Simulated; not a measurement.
A run for the program: R-r2SCAN/def2-TZVPPD on H2O (SMILES O). Files ending in .json are basis or fitting sets from the Basis Set Exchange.

Input:
```yaml
crystal:
  periodic: [false, false, false]
  atoms:
    - {symbol: O, position_ang: [0.26205478, -0.12402169, 0.40074233]}
    - {symbol: H, position_ang: [-0.65296147, 0.03343400, 0.14498794]}
    - {symbol: H, position_ang: [0.70210854, 0.72734177, 0.30543592]}
basis:
  gaussian:
    orbitals: def2-TZVPPD.json
hamiltonian:
  xc: {name: r2SCAN}
scf: {lower_state_search: off}
```

The log:

```
WARN dft: RAYON_NUM_THREADS=2 ignored (pool sized by the plan → 2); use --threads N
Functional definition: r2SCAN
these checks for a lower state are left out or cut short: stability, starts, cluster_reference, orbital_swaps, neighbouring_geometries, increment
integrals: 0.01 GiB planned
302 factors; their error is unknown
mean field: 0.12 GiB planned
mean field evaluation 1: about -2074.8451 eV, gradient 5.5e1 eV
mean field evaluation 2: about -2060.5921 eV, gradient 1.0e2 eV
mean field evaluation 4: about -2079.6464 eV, gradient 8.5e-1 eV
mean field evaluation 8: about -2079.6445 eV, gradient 2.4e-2 eV
mean field -2079.64447182 eV, -76.4255247057 hartree, gradient 3.8e-6 eV, S^2 0.000000; 0 other end points of the search recorded, 0 dependent functions left out
reference -2079.64448569 eV, -76.4255252155 hartree; 5, 5 occupied and 69, 69 virtual orbitals, 302 factors
Total energy: -2079.64448569 eV, -76.4255252155 hartree
Checks for a lower state left out: stability, starts, cluster_reference, orbital_swaps, neighbouring_geometries, increment
```

The calculation finished and met its thresholds.

Cost: about 0.24 core-seconds (a rough figure).
